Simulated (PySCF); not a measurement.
Input for PySCF: R-HF/3-21G on AlH3 (SMILES [AlH3]), a point of a bond scan (R = 1.422 Å).

```python
from pyscf import gto, scf, dft, mp
from pyscf.data.elements import chemcore

mol = gto.M(
    atom='''
    Al    0.00000000    0.00000000   -0.00000000
    H     1.41601367   -0.13153581   -0.00141862
    H    -0.91324451   -1.28948502    0.00099481
    H    -0.66010401    1.43563592    0.00058143
    ''',
    basis='3-21g',
    charge=0, spin=0, verbose=3, max_memory=1800)
mf = scf.RHF(mol)
mf.conv_tol = 1e-8
mf.max_cycle = 100
mf.kernel()
if not mf.converged:
    mf = mf.newton().run(mf.mo_coeff, mf.mo_occ)
```

Program output:

```
converged SCF energy = -242.273592268483
```

The calculation finished and met its thresholds.

Cost: about 0.09 core-seconds (a rough figure).
